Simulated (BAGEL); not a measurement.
# PBE0/cc-pVDZ (density fitting with cc-pvqz-jkfit) run of C4H5NS (4-methylthiazole)

Aim: the energy change on altering one bond length of C4H5NS (4-methylthiazole) at PBE0/cc-pVDZ (density fitting with cc-pvqz-jkfit), from 2 runs. 

The results are computed with BAGEL 1.2.2.

4 further runs of the same task are left out: 4 set aside as unsound or not needed. Runs told in other sessions of the task aren't counted.

## (1) The system as given

C4H5NS has 11 atoms, charge 0, and is taken as a singlet. SMILES: `Cc1cscn1`. The coordinates come from a PBE0-D4/def2-TZVP relaxation.

Bond lengths: C1–C2 1.488 Å, C2–C3 1.364 Å, C3–S4 1.706 Å, S4–C5 1.714 Å, C2–N6 1.370 Å, C5–N6 1.295 Å, C1–H7 1.090 Å, C1–H8 1.093 Å, C1–H9 1.093 Å, C3–H10 1.079 Å, C5–H11 1.082 Å. Some angles: C1–C2–C3 126.1°, C1–C2–N6 119.4°, C3–C2–N6 114.5°, C2–C3–S4 110.3°, C3–S4–C5 89.2°, S4–C5–N6 115.0°, C2–N6–C5 111.0°, C2–C1–H7 111.3°, C2–C1–H8 110.4°, C2–C1–H9 110.4°.

## (2) The energy at PBE0/cc-pVDZ (density fitting with cc-pvqz-jkfit)

dft.json reads:

```json
{ "bagel" : [

{
  "title" : "molecule",
  "basis" : "cc-pvdz.json",
  "df_basis" : "cc-pvqz-jkfit",
  "angstrom" : true,
  "geometry" : [
    { "atom" : "C", "xyz" : [      -0.155530,      -0.666320,       1.518990 ] },
    { "atom" : "C", "xyz" : [      -0.003900,      -0.072780,       0.162910 ] },
    { "atom" : "C", "xyz" : [       1.169270,       0.106410,      -0.509790 ] },
    { "atom" : "S", "xyz" : [       0.875360,       0.820730,      -2.030410 ] },
    { "atom" : "C", "xyz" : [      -0.800420,       0.835050,      -1.671840 ] },
    { "atom" : "N", "xyz" : [      -1.117050,       0.348180,      -0.514750 ] },
    { "atom" : "H", "xyz" : [       0.809730,      -0.954010,       1.935740 ] },
    { "atom" : "H", "xyz" : [      -0.796440,      -1.550270,       1.478700 ] },
    { "atom" : "H", "xyz" : [      -0.630230,       0.047350,       2.196530 ] },
    { "atom" : "H", "xyz" : [       2.168130,      -0.142950,      -0.187360 ] },
    { "atom" : "H", "xyz" : [      -1.518920,       1.228610,      -2.378740 ] }
  ]
},

{
  "title" : "ks",
  "xc_func" : "pbe0"
},

{
  "title" : "print",
  "file" : "orbitals.molden",
  "orbitals" : true
}

]}
```

The basis set cc-pVDZ is read from a file made from the Basis Set Exchange's data (not shown).

Started as:

```
$ BAGEL_NUM_THREADS=1 BAGEL dft.json > dft.out
```

The program printed:

```text
* using 1 threads per process

  ===============================================================
  ===============================================================

  *** Geometry ***

  { "atom" : "C", "xyz" : [     -0.293909,     -1.259162,      2.870475 ] },
  { "atom" : "C", "xyz" : [     -0.007370,     -0.137534,      0.307855 ] },
  { "atom" : "C", "xyz" : [      2.209600,      0.201086,     -0.963363 ] },
  { "atom" : "S", "xyz" : [      1.654191,      1.550955,     -3.836919 ] },
  { "atom" : "C", "xyz" : [     -1.512575,      1.578016,     -3.159320 ] },
  { "atom" : "N", "xyz" : [     -2.110919,      0.657965,     -0.972737 ] },
  { "atom" : "H", "xyz" : [      1.530168,     -1.802818,      3.658018 ] },
  { "atom" : "H", "xyz" : [     -1.505053,     -2.929586,      2.794338 ] },
  { "atom" : "H", "xyz" : [     -1.190962,      0.089479,      4.150840 ] },
  { "atom" : "H", "xyz" : [      4.097172,     -0.270136,     -0.354059 ] },
  { "atom" : "H", "xyz" : [     -2.870343,      2.321736,     -4.495167 ] },

  Number of auxiliary basis functions:      933

  Since a DF basis is specified, we compute 2- and 3-index integrals:
    o Being stored without compression. Storage requirement is 0.095 GB

  Number of basis functions:      113
  Number of electrons      :       52

    * METHOD: MOLECULE                             1.27

  *** Kohn-Sham DFT ***

    * Removing 23366 points whose weight is below 1.00e-10
    * Grid points: 140600

  === Nuclear Repulsion ===
   275.4246315555

       - DIIS with orbital gradients will be used.

  === KS iteration (pbe0 / cc-pvdz.json) ===
      0       -560.26568538          0.11056650           0.95
      1       -489.64639864          0.14823195           0.89
      2       -519.96340796          0.12345192           0.89
      3       -586.84487393          0.14249978           0.88
      4       -605.56951290          0.05413405           0.89
      5       -597.71074192          0.09210859           0.88
      6       -603.43971820          0.06678515           0.90
      7       -595.27749399          0.09514197           0.90
      8       -596.75887841          0.09657184           0.91
      9       -607.70277403          0.01583378           0.89
     10       -607.26471507          0.02827557           0.90
     11       -607.98758168          0.00405903           0.90
     12       -607.99452766          0.00290500           0.92
     13       -608.00262514          0.00053575           0.89
     14       -608.00288712          0.00023137           0.91
     15       -608.00293417          0.00004567           0.91
     16       -608.00293556          0.00001912           0.92
     17       -608.00293582          0.00000871           0.92
     18       -608.00293590          0.00000250           0.91
     19       -608.00293591          0.00000196           0.92
     20       -608.00293591          0.00000102           0.92
     21       -608.00293591          0.00000021           0.92
     22       -608.00293591          0.00000005           0.91
     23       -608.00293591          0.00000003           0.92
     24       -608.00293591          0.00000002           0.90
     25       -608.00293591          0.00000001           0.91
    * SCF iteration converged.

    * Permanent dipole moment:
           (   -0.444456,     0.049431,    -0.007011) a.u.

    * METHOD: KS                                  24.73

    * METHOD: PRINT                                0.03

  ===============================================================
```

Wall time 26 s (1 thread of Arm Neoverse V1, shared host); peak memory 0.76 GiB.

## (3) The distorted shape

input.json reads:

```json
{ "bagel": [

{
  "title": "molecule",
  "basis": "cc-pvdz.json",
  "df_basis": "cc-pvqz-jkfit",
  "angstrom": true,
  "geometry": [
    { "atom": "C", "xyz": [       0.224213,      -1.237230,       0.976982 ] },
    { "atom": "C", "xyz": [       0.375843,      -0.643690,      -0.379098 ] },
    { "atom": "C", "xyz": [       1.549013,      -0.464500,      -1.051798 ] },
    { "atom": "S", "xyz": [       1.255103,       0.249820,      -2.572418 ] },
    { "atom": "C", "xyz": [      -0.420677,       0.264140,      -2.213848 ] },
    { "atom": "N", "xyz": [      -0.737307,      -0.222730,      -1.056758 ] },
    { "atom": "H", "xyz": [       1.189473,      -1.524920,       1.393732 ] },
    { "atom": "H", "xyz": [      -0.416697,      -2.121180,       0.936692 ] },
    { "atom": "H", "xyz": [      -0.630230,       0.047350,       2.196530 ] },
    { "atom": "H", "xyz": [       2.547873,      -0.713860,      -0.729368 ] },
    { "atom": "H", "xyz": [      -1.139177,       0.657700,      -2.920748 ] }
  ]
},

{ "title": "ks", "xc_func": "pbe0" },

{ "title": "print", "file": "orbitals.molden", "orbitals": true }

]}
```

The basis set cc-pVDZ is read from a file made from the Basis Set Exchange's data (not shown).

Started as:

```
$ BAGEL_NUM_THREADS=1 BAGEL input.json > input.out
```

The program printed:

```text
* using 1 threads per process

  ===============================================================
  ===============================================================

  *** Geometry ***

  { "atom" : "C", "xyz" : [      0.423701,     -2.338026,      1.846228 ] },
  { "atom" : "C", "xyz" : [      0.710240,     -1.216398,     -0.716391 ] },
  { "atom" : "C", "xyz" : [      2.927210,     -0.877778,     -1.987610 ] },
  { "atom" : "S", "xyz" : [      2.371801,      0.472091,     -4.861166 ] },
  { "atom" : "C", "xyz" : [     -0.794964,      0.499152,     -4.183566 ] },
  { "atom" : "N", "xyz" : [     -1.393308,     -0.420899,     -1.996983 ] },
  { "atom" : "H", "xyz" : [      2.247778,     -2.881681,      2.633772 ] },
  { "atom" : "H", "xyz" : [     -0.787443,     -4.008449,      1.770091 ] },
  { "atom" : "H", "xyz" : [     -1.190962,      0.089479,      4.150840 ] },
  { "atom" : "H", "xyz" : [      4.814782,     -1.349000,     -1.378306 ] },
  { "atom" : "H", "xyz" : [     -2.152733,      1.242873,     -5.519414 ] },

  Number of auxiliary basis functions:      933

  Since a DF basis is specified, we compute 2- and 3-index integrals:
    o Being stored without compression. Storage requirement is 0.095 GB

  Number of basis functions:      113
  Number of electrons      :       52

    * METHOD: MOLECULE                             1.27

  *** Kohn-Sham DFT ***

    * Removing 22507 points whose weight is below 1.00e-10
    * Grid points: 141459

  === Nuclear Repulsion ===
   272.8764300854

       - DIIS with orbital gradients will be used.

  === KS iteration (pbe0 / cc-pvdz.json) ===
      0       -560.86082570          0.11034319           0.98
      1       -493.46772953          0.14960550           0.94
      2       -521.62329532          0.12430880           0.92
      3       -586.79331531          0.13810345           0.92
      4       -605.47562296          0.05177860           0.92
      5       -599.98762917          0.07843606           0.93
      6       -605.32825238          0.04690260           0.93
      7       -603.87497167          0.06107848           0.93
      8       -594.62710538          0.09504719           0.93
      9       -607.62897391          0.01461373           0.97
     10       -607.59868997          0.01725827           0.95
     11       -607.87682753          0.00141580           0.96
     12       -607.87808949          0.00084417           0.96
     13       -607.87869866          0.00028230           0.95
     14       -607.87877796          0.00014536           0.92
     15       -607.87880051          0.00003930           0.94
     16       -607.87880185          0.00001486           0.94
     17       -607.87880210          0.00000519           0.95
     18       -607.87880212          0.00000229           0.94
     19       -607.87880213          0.00000116           0.93
     20       -607.87880213          0.00000028           0.93
     21       -607.87880213          0.00000028           0.94
     22       -607.87880213          0.00000009           0.95
     23       -607.87880213          0.00000004           0.96
     24       -607.87880213          0.00000001           0.93
     25       -607.87880213          0.00000001           0.93
    * SCF iteration converged.

    * Permanent dipole moment:
           (   -0.643342,     0.179273,     0.469851) a.u.

    * METHOD: KS                                  25.67

    * METHOD: PRINT                                0.03

  ===============================================================
```

It took 27 s on 1 thread of Arm Neoverse V1, shared host; peak memory 0.76 GiB.

## (4) Results

At PBE0/cc-pVDZ (density fitting with cc-pvqz-jkfit):

| quantity | value |
| --- | --- |
| first shape: total energy | -608.00294 Eh |
| first shape: dipole moment | 1.14 D |
| first shape: HOMO energy | -6.88 eV |
| first shape: LUMO energy | -0.43 eV |
| first shape: HOMO–LUMO gap | 6.45 eV |
| distorted shape: total energy | -607.87880 Eh |
| distorted shape: dipole moment | 2.08 D |
| distorted shape: HOMO energy | -6.82 eV |
| distorted shape: LUMO energy | -1.82 eV |
| distorted shape: HOMO–LUMO gap | 5.00 eV |
| energy change with the C1–H9 bond stretched from 1.093 to 1.967 Å | 3.378 eV |

With the C1–H9 bond stretched from 1.093 to 1.967 Å the energy rises by 3.38 eV (326 kJ/mol). The first shape isn't relaxed at this level, so the change isn't measured from a minimum. A restricted reference can't describe the breaking bond well at this length.
